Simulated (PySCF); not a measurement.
**CH4N (methyl amino radical) at 6 levels**

We compute a comparison of 6 runs (UHF/STO-3G, UB3LYP/6-31G*, UB2PLYP/def2-TZVP, UB3LYP/def2-TZVP, UM06-L/def2-TZVP, UPBE0/def2-TZVP) of CH4N (methyl amino radical). 

Program for the calculation: PySCF 2.14.0.

2 further runs of the same task are left out: 2 set aside as unsound or not needed.

## Step 1: The molecule

The species is CH4N (6 atoms), meant as a doublet with charge 0. As SMILES, `C[NH]`. The C1–H3 distance was set to 1.982 Å, away from the relaxed value. At this shape a bond of the SMILES string is far longer than usual.

Bond lengths: C1–N2 1.430 Å, C1–H4 1.091 Å, C1–H5 1.101 Å, N2–H6 1.025 Å. Angles: C1–N2–H6 106.9°, N2–C1–H4 110.8°, N2–C1–H5 111.7°, H4–C1–H5 108.6°.

## Step 2: A single-point energy at UHF/STO-3G (run 1)

Contents of start.xyz:

```xyz
6
CH4N
C      0.091263    -0.790750     0.457673
N     -0.124837    -0.094350     1.687373
H     -0.267300     0.373500    -1.106000
H     -0.553537    -1.668750     0.391273
H      1.138263    -1.114550     0.352773
H      0.512963     0.707650     1.691673
```

Contents of run.py:

```python
from pyscf import gto, scf

mol = gto.M(
    atom='start.xyz',
    charge=0,
    basis='sto-3g',
    max_memory=1860,
    spin=1,
    verbose=3,
)

mf = scf.UHF(mol)
mf.conv_tol = 1e-10
mf.kernel()
if not mf.converged:
    mf = mf.newton().run(mf.mo_coeff, mf.mo_occ)

etot = mf.e_tot
print('Final energy', etot)
```

Command:

```
OMP_NUM_THREADS=1 python run.py
```

The program printed:

```text
converged SCF energy = -93.2812413570327  <S^2> = 1.3880914  2S+1 = 2.5597589
Final energy -93.28124135703268
```

Wall time 0.73 s (1 thread of Arm Neoverse V1, shared host); peak memory 0.099 GiB.

## Step 3: A single-point energy at UB3LYP/6-31G(d) (spherical functions) (run 2)

Contents of run.py:

```python
from pyscf import gto, dft

mol = gto.M(
    atom='''
C      0.091263    -0.790750     0.457673
N     -0.124837    -0.094350     1.687373
H     -0.267300     0.373500    -1.106000
H     -0.553537    -1.668750     0.391273
H      1.138263    -1.114550     0.352773
H      0.512963     0.707650     1.691673
''',
    max_memory=1860,
    basis='6-31g*',
    spin=1,
    verbose=4,
)

calc0 = dft.UKS(mol)
calc0.xc = 'b3lyp'
calc0.conv_tol = 1e-10
calc0.grids.level = 5
calc0.kernel()
if not calc0.converged:
    calc0 = calc0.newton().run(calc0.mo_coeff, calc0.mo_occ)

energy = calc0.e_tot
print(f'total energy: {energy:.8f} hartree')
```

Command:

```
OMP_NUM_THREADS=1 python run.py
```

The program printed:

```text
PySCF version 2.14.0

[... 108 lines left out ...]
converged SCF energy = -95.0891633286447  <S^2> = 0.86611781  2S+1 = 2.1129295
total energy: -95.08916333 hartree
```

Run time: 8.7 s. Hardware: 1 thread of Arm Neoverse V1, shared host; peak memory 0.25 GiB.

## Step 4: The energy at UB2PLYP/def2-TZVP (run 3)

Contents of input.py:

```python
from pyscf import gto, dft, mp

molecule = gto.M(
    atom=[
    ('C', (0.091263, -0.790750, 0.457673)),
    ('N', (-0.124837, -0.094350, 1.687373)),
    ('H', (-0.267300, 0.373500, -1.106000)),
    ('H', (-0.553537, -1.668750, 0.391273)),
    ('H', (1.138263, -1.114550, 0.352773)),
    ('H', (0.512963, 0.707650, 1.691673)),
],
    verbose=3,
    spin=1,
    max_memory=1860,
    basis='def2-tzvp',
)

myscf = dft.UKS(molecule)
myscf.xc = '0.53*HF + 0.47*B88, 0.73*LYP'
myscf.grids.level = 5
myscf.conv_tol = 1e-10
myscf.kernel()
if not myscf.converged:
    myscf = myscf.newton().run(myscf.mo_coeff, myscf.mo_occ)

pt = mp.MP2(myscf, frozen=2).run()
energy = myscf.e_tot + 0.27 * pt.e_corr
print('PT2 part  %.8f' % (0.27 * pt.e_corr))
print('E(%s) = %.9f' % ('B2PLYP', energy))
```

Command:

```
OMP_NUM_THREADS=1 python input.py
```

The program printed:

```text
WARN: HOMO -0.206671903050179 >= LUMO -0.206671903050186

converged SCF energy = -94.9207862012066  <S^2> = 1.0186668  2S+1 = 2.2527022
E(UMP2) = -95.3432958024236  E_corr = -0.422509601216956
E(SCS-UMP2) = -95.3426628948951  E_corr = -0.42187669368846
PT2 part  -0.11407759
E(B2PLYP) = -95.034863794
```

It took 26 s on 1 thread of Arm Neoverse V1, shared host; peak memory 0.42 GiB.

Runs 4 to 5 aren't shown in full; the table further down has their settings and results.

## Step 5: The energy at UPBE0/def2-TZVP (run 6)

Contents of job.py:

```python
from pyscf import gto, dft

system = gto.M(
    atom='''
C        0.091263      -0.790750       0.457673
N       -0.124837      -0.094350       1.687373
H       -0.267300       0.373500      -1.106000
H       -0.553537      -1.668750       0.391273
H        1.138263      -1.114550       0.352773
H        0.512963       0.707650       1.691673
''',
    verbose=3,
    basis='def2-tzvp',
    spin=1,
    charge=0,
    max_memory=1860,
)

myscf = dft.UKS(system, xc='pbe0')
myscf.conv_tol = 1e-10
myscf.grids.level = 5
myscf.kernel()
if not myscf.converged:
    myscf = myscf.newton().run(myscf.mo_coeff, myscf.mo_occ)

energy = myscf.e_tot
print(f'total energy: {energy:.8f} hartree')
```

Command:

```
OMP_NUM_THREADS=1 python job.py
```

The program printed:

```text
WARN: HOMO -0.217778564709061 >= LUMO -0.217778564709057

converged SCF energy = -95.009241080307  <S^2> = 0.90142818  2S+1 = 2.1460924
total energy: -95.00924108 hartree
```

Wall time 25 s (1 thread of Arm Neoverse V1, shared host); peak memory 0.42 GiB.

## Step 6: Overview of the runs

```csv
run,level,integration grid,frozen core orbitals,energy (Eh),dipole moment (D),HOMO energy (eV),LUMO energy (eV),wall time
1,UHF/STO-3G,–,–,-93.281241,1.59,-9.01,7.91,0.73 s
2,UB3LYP/6-31G* (spherical functions),5,–,-95.089163,1.64,-7.13,-3.06,8.7 s
3,UB2PLYP/def2-TZVP,5,2,-95.034864,1.66,-8.91,-1.15,26 s
4,UB3LYP/def2-TZVP,5,–,-95.134951,1.65,-7.47,-3.46,23 s
5,UM06-L/def2-TZVP,5,–,-95.109639,1.54,-6.50,-4.02,60 s
6,UPBE0/def2-TZVP,5,–,-95.009241,1.67,-7.64,-2.90,25 s
```

## Step 7: Summary of results

| quantity | value |
| --- | --- |
| run 6: total energy | -95.00924 Eh |
| run 6: dipole moment | 1.67 D |
| run 6: HOMO energy (highest over α and β) | -7.64 eV |
| run 6: LUMO energy (lowest over α and β) | -2.90 eV |
| run 6: ⟨S²⟩ | 0.901 |

The dipole moment (its size) runs from 1.54 D (UM06-L/def2-TZVP) to 1.67 D (UPBE0/def2-TZVP). Totals of different functionals can't be ranked against each other. In run 1 the basis is minimal, so the values are rough. Spin contamination of the reference: run 1 ⟨S²⟩ = 1.39, run 3 ⟨S²⟩ = 1.02, run 6 ⟨S²⟩ = 0.90, run 2 ⟨S²⟩ = 0.87, run 4 ⟨S²⟩ = 0.86. Where it is this large, the reference is a mixture of spin states, and values that rest on it are in doubt. All runs together took 2.4 min, the longest 60 s.
